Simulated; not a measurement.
System: C3H2N, charge 0, doublet. C3H2N (SMILES [CH]=CC#N, doublet).
B3LYP-D3(BJ)/def2-TZVP minimum from the program:
```xyz
6

C     -0.1219    -1.6907     0.0222
C      0.5422    -0.5603     0.0115
C     -0.0782     0.7252    -0.0104
H      0.1085    -2.7434     0.0381
H      1.6343    -0.5565     0.0193
N     -0.5422     1.7793    -0.0281
```
Charge 0, spin multiplicity 2.

Quantity: atomisation energy (electronic, to ground-state atoms), in kcal/mol. UHF or UKS for unpaired electrons; spin-orbit terms are left out. CBS(X,Y): correlation extrapolated as X^-3, Hartree-Fock from the larger set. A bracket is a step between two methods taken in the basis named. Functionals run without relativity, which enters their misses. '+ core + X2C': CCSD(T) terms for core correlation (cc-pwCVTZ) and scalar relativity (cc-pVTZ-DK). For partners of very few electrons the exact lower level stands in for a higher one. The UHF reference of C3H2N ([CH]=CC#N, doublet) is spin-contaminated (<S^2> up to 0.38 over the pure value in the sets run).

CCSD(T)/CBS(cc-pVTZ,cc-pVQZ) + [CCSDT(Q) - CCSD(T)]/cc-pVDZ + core + X2C gives 642.4 kcal/mol.

Problem. What does PBE/def2-TZVPD give here, and how do the other levels compare?

Solution. PBE gives 674.0 kcal/mol, 31.6 kcal/mol above it. Differences of the others: r2SCAN/def2-TZVPD 2.9; B3LYP/def2-TZVPD 0.2; wB97M-V/def2-TZVPD 0.2; CCSD(T)/CBS(cc-pVTZ,cc-pVQZ) + core + X2C -1.9 kcal/mol. Nearer than PBE: r2SCAN/def2-TZVPD, B3LYP/def2-TZVPD, wB97M-V/def2-TZVPD, CCSD(T)/CBS(cc-pVTZ,cc-pVQZ) + core + X2C.
